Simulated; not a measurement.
Input file:

```yaml
crystal:
  periodic: [false, false, false]
  atoms:
    - {symbol: Ga, position_ang: [0.000000, 0.000000, 0.000000]}
    - {symbol: As, position_ang: [0.000000, 0.000000, 2.117000]}
basis:
  gaussian: {orbitals: "6-31G*"}
total_charge: 1
magnetization: {spin_polarized: false, initial_magnetization: 1}
hamiltonian: {xc: hf}
accuracy: high
output: {forces: true, orbitals: {seedname: orbitals}}
```

```sh
$ dft run in.yaml --threads 1 --pin off --events-out ev --progress --plain --max-ram 2393MiB
```

The program prints:

```
1107 factors; integrals over basis functions are off by at most 4.1e-9 eV
mean field evaluation 1: about -113103.5119 eV, gradient 1.8e1 eV
mean field evaluation 2: about -113103.5582 eV, gradient 1.8e1 eV
mean field evaluation 4: about -113104.9793 eV, gradient 1.7e0 eV
mean field evaluation 8: about -113105.0049 eV, gradient 3.7e-1 eV
mean field evaluation 16: about -113105.0074 eV, gradient 4.9e-8 eV
mean field evaluation 32: about -113104.8460 eV, gradient 8.4e-1 eV
mean field evaluation 64: about -113104.9865 eV, gradient 4.5e-1 eV
mean field evaluation 96: about -113104.7790 eV, gradient 4.7e-2 eV
mean field evaluation 128: about -113104.9977 eV, gradient 9.4e-1 eV
mean field -113105.00737991 eV, -4156.5323558843 hartree, gradient 4.9e-8 eV, S^2 0.750000; 1 other end points of the search recorded, 0 dependent functions left out
the calculation of the forces begins
reference -113105.00737991 eV, -4156.5323558843 hartree; 32, 31 occupied and 38, 39 virtual orbitals, 1107 factors
Total energy: -113105.00737991 eV, -4156.5323558843 hartree
Atom 0 at     0.000000     0.000000     0.000000 Å, force    -0.000000     0.000000    -3.682787 eV/Å
Atom 1 at     0.000000     0.000000     2.117000 Å, force    -0.000000    -0.000000     3.682787 eV/Å
Dipole moment:    -0.000000     0.000000    -0.809564 e Å
```

Forces (eV/Å):
```
Ga   0.000  0.000 -3.683
As   0.000  0.000  3.683
```

Ran on 1 thread of Arm Neoverse V2, shared host: 5.5 s wall, 0.19 GiB peak host memory.
